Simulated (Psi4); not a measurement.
# UB3LYP/6-31G(d) (Cartesian functions) run of CH5Si (SMILES C[SiH2])

What is the vertical ionisation energy of CH5Si at UB3LYP/6-31G* (Cartesian functions)? 

The results are computed with Psi4 1.11.

1 further run of the same task is left out (set aside as unsound or not needed).

## 1. The molecule

CH5Si: 7 atoms, total charge 0, spin state doublet. SMILES: `C[SiH2]`. The shape is that of a PBE0-D4/def2-TZVP optimisation.

Bond lengths: C1–Si2 1.875 Å, C1–H3 1.094 Å, C1–H4 1.092 Å, C1–H5 1.092 Å, Si2–H6 1.491 Å, Si2–H7 1.490 Å. Angles: C1–Si2–H6 111.8°, C1–Si2–H7 111.8°, Si2–C1–H3 110.5°, Si2–C1–H4 110.8°, Si2–C1–H5 110.8°, H6–Si2–H7 109.5°, H3–C1–H4 108.1°, H3–C1–H5 108.2°, H4–C1–H5 108.3°.

## 2. Energy and gradient at UB3LYP/6-31G(d) (Cartesian functions)

File ch5si.py:

```python
import psi4

psi4.set_memory(2200000000)
psi4.set_num_threads(1)
psi4.core.set_output_file('ch5si.out', False)

molecule = psi4.geometry("""
0 2
C     -0.122600    -0.803200     0.095200
Si     0.176200     1.034800     0.314000
H     -0.204800    -1.054900    -0.966600
H      0.699200    -1.383300     0.519500
H     -1.047100    -1.107700     0.589500
H     -0.951500     1.846400    -0.225700
H      1.450600     1.468000    -0.326000
symmetry c1
""")

psi4.set_options({
    'reference': 'uks',
    'puream': False,
    'e_convergence': 1e-09,
    'd_convergence': 1e-08,
    'scf_type': 'pk',
    'dft_radial_points': 99,
    'dft_spherical_points': 590,
    'maxiter': 100,
})

result, w = psi4.gradient('b3lyp/6-31G*', molecule=molecule, return_wfn=True)
psi4.oeprop(w, 'MAYER_INDICES', 'LOWDIN_CHARGES', 'MULLIKEN_CHARGES', title='B3LYP')
print('gradient / Eh bohr^-1')
print(result.np.round(6))
print(f'energy = {w.energy():.10f} Eh')
```

Run with:

```bash
python ch5si.py
```

ch5si.out:

```text
gradient() will perform analytic gradient computation.

   => Loading Basis Set <=

    Name: 6-31G*
    Role: ORBITAL
    Keyword: BASIS

         ---------------------------------------------------------
                                   SCF
                              UKS Reference
                        1 Threads,   2098 MiB Core
         ---------------------------------------------------------

  ==> Geometry <==

    Molecular point group: c1
    Full point group: C1

    Geometry (in Angstrom), charge = 0, multiplicity = 2:

       Center              X                  Y                   Z               Mass
    ------------   -----------------  -----------------  -----------------  -----------------
         C           -0.198224469615    -1.227022422544    -0.116161320857    12.000000000000
         SI           0.100575530385     0.610977577456     0.102638679143    27.976926534650
         H           -0.280424469615    -1.478722422544    -1.177961320857     1.007825032230
         H            0.623575530385    -1.807122422544     0.308138679143     1.007825032230
         H           -1.122724469615    -1.531522422544     0.378138679143     1.007825032230
         H           -1.027124469615     1.422577577456    -0.437061320857     1.007825032230
         H            1.374975530385     1.044177577456    -0.537361320857     1.007825032230

  Running in c1 symmetry.

  Rotational constants: A =      2.43780  B =      0.39214  C =      0.37297 [cm^-1]
  Rotational constants: A =  73083.40454  B =  11756.09873  C =  11181.40583 [MHz]
  Nuclear repulsion =   55.683077117445883

  Charge       = 0
  Multiplicity = 2
  Electrons    = 25
  Nalpha       = 13
  Nbeta        = 12

  ==> Algorithm <==

  SCF Algorithm Type is PK.
  DIIS enabled.
  MOM disabled.
  Fractional occupation disabled.
  Guess Type is SAD.
  Energy threshold   = 1.00e-09
  Density threshold  = 1.00e-08
  Integral threshold = 1.00e-12

  ==> Primary Basis <==

  Basis Set: 6-31G*
    Blend: 6-31G*
    Number of shells: 24
    Number of basis functions: 44
    Number of Cartesian functions: 44
    Spherical Harmonics?: false
    Max angular momentum: 2

  ==> DFT Potential <==

   => LibXC <=

    Version 7.1.2

   => Composite Functional: B3LYP <=

    B3LYP Hyb-GGA Exchange-Correlation Functional

    Deriv               =              1
    GGA                 =           TRUE
    Meta                =          FALSE

    Exchange Hybrid     =           TRUE
    MP2 Hybrid          =          FALSE

   => Exchange Functionals <=

    0.0800   Slater exchange
    0.7200         Becke 88

   => Exact (HF) Exchange <=

    0.2000               HF

   => Correlation Functionals <=

    0.1900   Vosko, Wilk & Nusair (VWN5_RPA)
    0.8100   Lee, Yang & Parr

   => LibXC Density Thresholds  <==

    XC_HYB_GGA_XC_B3LYP:  1.00E-15

   => Molecular Quadrature <=

    Radial Scheme          =       TREUTLER
    Pruning Scheme         =           NONE
    Nuclear Scheme         =       TREUTLER

    Blocking Scheme        =         OCTREE
    BS radius alpha        =              1
    Pruning alpha          =              1
    Radial Points          =             99
    Spherical Points       =            590
    Total Points           =         390016
    Total Blocks           =           2788
    Max Points             =            256
    Max Functions          =             44
    Weights Tolerance      =       1.00E-15

  ==> Integral Setup <==

  Using in-core PK algorithm.
   Calculation information:
      Number of atoms:                   7
      Number of AO shells:              24
      Number of primitives:             62
      Number of atomic orbitals:        44
      Number of basis functions:        44

      Integral cutoff                 1.00e-12
      Number of threads:                 1

  Performing in-core PK
  Using 981090 doubles for integral storage.
  We computed 44774 shell quartets total.
  Whereas there are 45150 unique shell quartets.

  ==> DiskJK: Disk-Based J/K Matrices <==

    J tasked:                  Yes
    K tasked:                  Yes
    wK tasked:                  No
    Memory [MiB]:             1105
    Schwarz Cutoff:          1E-12

  Cached 100.0% of DFT collocation blocks in 0.457 [GiB].

  Minimum eigenvalue in the overlap matrix is 9.4541329119E-03.
  Reciprocal condition number of the overlap matrix is 1.5581348689E-03.
    Using symmetric orthogonalization.

  ==> Pre-Iterations <==

  SCF Guess: Superposition of Atomic Densities via on-the-fly atomic UHF (no occupation information).

   -------------------------
    Irrep   Nso     Nmo
   -------------------------
     A         44      44
   -------------------------
    Total      44      44
   -------------------------

  ==> Iterations <==

                        Total Energy        Delta E     RMS |[F,P]|

   @UKS iter SAD:  -330.05341003046846   -3.30053e+02   0.00000e+00
   @UKS iter   1:  -330.36047498713612   -3.07065e-01   1.38912e-02 ADIIS/DIIS
   @UKS iter   2:  -330.25418261435999    1.06292e-01   1.60957e-02 ADIIS/DIIS
   @UKS iter   3:  -330.55733496826957   -3.03152e-01   8.78382e-04 ADIIS/DIIS
   @UKS iter   4:  -330.55842523759407   -1.09027e-03   2.41682e-04 ADIIS/DIIS
   @UKS iter   5:  -330.55851330623489   -8.80686e-05   5.48476e-05 DIIS
   @UKS iter   6:  -330.55851759574489   -4.28951e-06   5.59033e-06 DIIS
   @UKS iter   7:  -330.55851767634567   -8.06008e-08   1.53551e-06 DIIS
   @UKS iter   8:  -330.55851768154264   -5.19697e-09   5.03959e-07 DIIS
   @UKS iter   9:  -330.55851768214535   -6.02711e-10   1.06527e-07 DIIS
   @UKS iter  10:  -330.55851768217906   -3.37081e-11   2.62343e-08 DIIS
   @UKS iter  11:  -330.55851768218105   -1.98952e-12   6.43359e-09 DIIS
  Energy and wave function converged.

  ==> Post-Iterations <==

   Electrons on quadrature grid:
      Nalpha   =   13.0000000740 ; deviation = 7.396e-08
      Nbeta    =   11.9999999432 ; deviation = -5.680e-08
      Ntotal   =   25.0000000172 ; deviation = 1.716e-08

   @Spin Contamination Metric:   1.276859471E-03
   @S^2 Expected:                7.500000000E-01
   @S^2 Observed:                7.512768595E-01
   @S   Expected:                5.000000000E-01
   @S   Observed:                5.000000000E-01

    Orbital Energies [Eh]
    ---------------------

    Alpha Occupied:

       1A    -66.126274     2A    -10.177983     3A     -5.278119
       4A     -3.640382     5A     -3.635048     6A     -3.634570
       7A     -0.705112     8A     -0.509496     9A     -0.415351
      10A     -0.413429    11A     -0.339957    12A     -0.330973
      13A     -0.202255

    Alpha Virtual:

      14A      0.040068    15A      0.078573    16A      0.105396
      17A      0.134483    18A      0.143400    19A      0.144739
      20A      0.219088    21A      0.250263    22A      0.261624
      23A      0.326153    24A      0.498448    25A      0.506567
      26A      0.567588    27A      0.660173    28A      0.670678
      29A      0.741742    30A      0.742688    31A      0.806157
      32A      0.883029    33A      0.883501    34A      0.966167
      35A      1.073335    36A      1.149310    37A      1.176492
      38A      1.724016    39A      1.726035    40A      2.167800
      41A      2.246323    42A      2.252608    43A      2.939677
      44A      4.163003

    Beta Occupied:

       1A    -66.123033     2A    -10.177478     3A     -5.274177
       4A     -3.632725     5A     -3.632284     6A     -3.630403
       7A     -0.701694     8A     -0.490874     9A     -0.413941
      10A     -0.407667    11A     -0.333710    12A     -0.325492

    Beta Virtual:

      13A     -0.087075    14A      0.050330    15A      0.094154
      16A      0.117680    17A      0.140313    18A      0.144070
      19A      0.150233    20A      0.229780    21A      0.256899
      22A      0.290455    23A      0.334234    24A      0.513270
      25A      0.522666    26A      0.572920    27A      0.684836
      28A      0.698768    29A      0.754033    30A      0.758696
      31A      0.816437    32A      0.884066    33A      0.889299
      34A      0.969992    35A      1.081143    36A      1.157373
      37A      1.178598    38A      1.727263    39A      1.728333
      40A      2.171280    41A      2.249104    42A      2.253349
      43A      2.952950    44A      4.164440

    Final Occupation by Irrep:
              A
    DOCC [    12 ]
    SOCC [     1 ]
    NA   [    13 ]
    NB   [    12 ]

  @UKS Final Energy:  -330.55851768218105

   => Energetics <=

    Nuclear Repulsion Energy =             55.6830771174458832
    One-Electron Energy =                -565.6908404550176783
    Two-Electron Energy =                 202.1876883409326808
    DFT Exchange-Correlation Energy =     -22.7384426855419477
    Empirical Dispersion Energy =           0.0000000000000000
    VV10 Nonlocal Energy =                  0.0000000000000000
    Total Energy =                       -330.5585176821811046

  UHF NO Occupations:
  HONO-2 :   11  A 1.9999265
  HONO-1 :   12  A 1.9995356
  HONO-0 :   13  A 1.0000000
  LUNO+0 :   14  A 0.0004644
  LUNO+1 :   15  A 0.0000735
  LUNO+2 :   16  A 0.0000710
  LUNO+3 :   17  A 0.0000265

Computation Completed

Properties will be evaluated at   0.000000,   0.000000,   0.000000 [a0]

Properties computed using the SCF density matrix

 Multipole Moments:

 ------------------------------------------------------------------------------------
     Multipole            Electronic (a.u.)      Nuclear  (a.u.)        Total (a.u.)
 ------------------------------------------------------------------------------------

 L = 1.  Multiply by 2.5417464519 to convert [e a0] to [Debye]
 Dipole X            :          0.3455694           -0.4025339           -0.0569644
 Dipole Y            :          1.8403406           -2.1903070           -0.3499664
 Dipole Z            :          1.3247761           -1.3721925           -0.0474164
 Magnitude           :                                                    0.3577286

 ------------------------------------------------------------------------------------

	total time  =          7 seconds =       0.12 minutes

         ------------------------------------------------------------
                                   SCF GRAD
         ------------------------------------------------------------

  ==> Geometry <==

    Molecular point group: c1
    Full point group: C1

    Geometry (in Angstrom), charge = 0, multiplicity = 2:

       Center              X                  Y                   Z               Mass
    ------------   -----------------  -----------------  -----------------  -----------------
         C           -0.198224469615    -1.227022422544    -0.116161320857    12.000000000000
         SI           0.100575530385     0.610977577456     0.102638679143    27.976926534650
         H           -0.280424469615    -1.478722422544    -1.177961320857     1.007825032230
         H            0.623575530385    -1.807122422544     0.308138679143     1.007825032230
         H           -1.122724469615    -1.531522422544     0.378138679143     1.007825032230
         H           -1.027124469615     1.422577577456    -0.437061320857     1.007825032230
         H            1.374975530385     1.044177577456    -0.537361320857     1.007825032230

  Nuclear repulsion =   55.683077117445883

  ==> Basis Set <==

  Basis Set: 6-31G*
    Blend: 6-31G*
    Number of shells: 24
    Number of basis functions: 44
    Number of Cartesian functions: 44
    Spherical Harmonics?: false
    Max angular momentum: 2

  ==> DirectJKGrad: Integral-Direct SCF Gradients <==

    Gradient:                    1
    J tasked:                  Yes
    K tasked:                  Yes
    wK tasked:                  No
    Integrals threads:           1
    Schwarz Cutoff:          1E-12

  ==> DFT Potential <==

   => LibXC <=

    Version 7.1.2

   => Composite Functional: B3LYP <=

    B3LYP Hyb-GGA Exchange-Correlation Functional

    Deriv               =              1
    GGA                 =           TRUE
    Meta                =          FALSE

    Exchange Hybrid     =           TRUE
    MP2 Hybrid          =          FALSE

   => Exchange Functionals <=

    0.0800   Slater exchange
    0.7200         Becke 88

   => Exact (HF) Exchange <=

    0.2000               HF

   => Correlation Functionals <=

    0.1900   Vosko, Wilk & Nusair (VWN5_RPA)
    0.8100   Lee, Yang & Parr

   => LibXC Density Thresholds  <==

    XC_HYB_GGA_XC_B3LYP:  1.00E-15

   => Molecular Quadrature <=

    Radial Scheme          =       TREUTLER
    Pruning Scheme         =           NONE
    Nuclear Scheme         =       TREUTLER

    Blocking Scheme        =         OCTREE
    BS radius alpha        =              1
    Pruning alpha          =              1
    Radial Points          =             99
    Spherical Points       =            590
    Total Points           =         390016
    Total Blocks           =           2788
    Max Points             =            256
    Max Functions          =             44
    Weights Tolerance      =       1.00E-15

  -Total Gradient:
     Atom            X                  Y                   Z
    ------   -----------------  -----------------  -----------------
       1        0.000478967400     0.003221004267     0.000472980802
       2       -0.000961896480    -0.005733579768    -0.002380981201
       3        0.000266630797     0.001141542570     0.001971563302
       4       -0.001217986734     0.001615991729    -0.000689159940
       5        0.001632831740     0.001181284014    -0.000820334849
       6        0.000583333575    -0.000815256757     0.000688927324
       7       -0.000781799253    -0.000610502398     0.000757366625

	total time  =          1 seconds =       0.02 minutes

Properties will be evaluated at   0.000000,   0.000000,   0.000000 [a0]

Properties computed using the B3LYP density matrix

  Mulliken Charges: (a.u.)
   Center  Symbol    Alpha    Beta     Spin     Total
       1     C     3.33163  3.32802  0.00361 -0.65966
       2    SI     7.35046  6.39560  0.95487  0.25394
       3     H     0.42279  0.39741  0.02538  0.17980
       4     H     0.41173  0.41231 -0.00058  0.17596
       5     H     0.41171  0.41231 -0.00060  0.17598
       6     H     0.53584  0.52718  0.00866 -0.06302
       7     H     0.53583  0.52717  0.00866 -0.06300

   Total alpha = 13.00000, Total beta = 12.00000, Total charge = -0.00000

  Lowdin Charges: (a.u.)
   Center  Symbol    Alpha    Beta     Spin     Total
       1     C     3.33066  3.30927  0.02139 -0.63993
       2    SI     7.37670  6.45571  0.92099  0.16759
       3     H     0.42620  0.39748  0.02872  0.17632
       4     H     0.41389  0.41315  0.00074  0.17296
       5     H     0.41346  0.41274  0.00072  0.17379
       6     H     0.52019  0.50648  0.01371 -0.02667
       7     H     0.51890  0.50517  0.01374 -0.02407

  Total alpha = 13.00000, Total beta = 12.00000, Total charge = -0.00000

  Mayer Bond Indices:

  Total Bond Index:
  Irrep: 1 Size: 7 x 7

                 1                   2                   3                   4                   5

    1     0.00000000000000     0.99062626583215     0.92752623497734     0.93822381892324     0.93821292355345
    2     0.99062626583215     0.00000000000000     0.01231027741404     0.00074943872814     0.00076096334420
    3     0.92752623497734     0.01231027741404     0.00000000000000    -0.00987824886039    -0.00987323744955
    4     0.93822381892324     0.00074943872814    -0.00987824886039     0.00000000000000    -0.00891973699727
    5     0.93821292355345     0.00076096334420    -0.00987323744955    -0.00891973699727     0.00000000000000
    6     0.01020288142772     0.94098005470071     0.00047743004772     0.00560397860288     0.00031358717765
    7     0.01020471097926     0.94097577231721     0.00047893706222     0.00031096556308     0.00560255629686

                 6                   7

    1     0.01020288142772     0.01020471097926
    2     0.94098005470071     0.94097577231721
    3     0.00047743004772     0.00047893706222
    4     0.00560397860288     0.00031096556308
    5     0.00031358717765     0.00560255629686
    6     0.00000000000000     0.01165035722375
    7     0.01165035722375     0.00000000000000

  Alpha Contribution:
  Irrep: 1 Size: 7 x 7

                 1                   2                   3                   4                   5

    1     0.00000000000000     0.48434613722207     0.47214342186371     0.46959127272147     0.46957299098636
    2     0.48434613722207     0.00000000000000    -0.00318635996211    -0.00102551730239    -0.00100326710270
    3     0.47214342186371    -0.00318635996211     0.00000000000000    -0.00530844663924    -0.00530332303422
    4     0.46959127272147    -0.00102551730239    -0.00530844663924     0.00000000000000    -0.00428918218739
    5     0.46957299098636    -0.00100326710270    -0.00530332303422    -0.00428918218739     0.00000000000000
    6     0.00300311156527     0.47032512135000     0.00040417367526     0.00318848548079     0.00007486977712
    7     0.00300299923723     0.47032575855228     0.00040731594121     0.00007337931844     0.00318375746071

                 6                   7

    1     0.00300311156527     0.00300299923723
    2     0.47032512135000     0.47032575855228
    3     0.00040417367526     0.00040731594121
    4     0.00318848548079     0.00007337931844
    5     0.00007486977712     0.00318375746071
    6     0.00000000000000     0.00352784876441
    7     0.00352784876441     0.00000000000000

  Beta Contribution:
  Irrep: 1 Size: 7 x 7

                 1                   2                   3                   4                   5

    1     0.00000000000000     0.50628012861008     0.45538281311363     0.46863254620177     0.46863993256708
    2     0.50628012861008     0.00000000000000     0.01549663737615     0.00177495603053     0.00176423044690
    3     0.45538281311363     0.01549663737615     0.00000000000000    -0.00456980222115    -0.00456991441533
    4     0.46863254620177     0.00177495603053    -0.00456980222115     0.00000000000000    -0.00463055480988
    5     0.46863993256708     0.00176423044690    -0.00456991441533    -0.00463055480988     0.00000000000000
    6     0.00719976986246     0.47065493335071     0.00007325637247     0.00241549312209     0.00023871740054
    7     0.00720171174203     0.47065001376493     0.00007162112101     0.00023758624464     0.00241879883616

                 6                   7

    1     0.00719976986246     0.00720171174203
    2     0.47065493335071     0.47065001376493
    3     0.00007325637247     0.00007162112101
    4     0.00241549312209     0.00023758624464
    5     0.00023871740054     0.00241879883616
    6     0.00000000000000     0.00812250845934
    7     0.00812250845934     0.00000000000000

  Atomic Valences:

 #  #
 Irrep: 1
      1:    3.814996835693153
      2:    2.886402772336454
      3:    0.921041393191383
      4:    0.926090215959682
      5:    0.926097055925340
      6:    0.969228289180448
      7:    0.969223299442385
```

The script printed:

```text
gradient / Eh bohr^-1
[[ 0.000479  0.003221  0.000473]
 [-0.000962 -0.005734 -0.002381]
 [ 0.000267  0.001142  0.001972]
 [-0.001218  0.001616 -0.000689]
 [ 0.001633  0.001181 -0.00082 ]
 [ 0.000583 -0.000815  0.000689]
 [-0.000782 -0.000611  0.000757]]
energy = -330.5585176822 Eh
```

Wall time 8.7 s (1 thread of AMD EPYC 9R45 (Zen 5), shared host); peak memory 0.71 GiB.

[end of part 1 of 2]
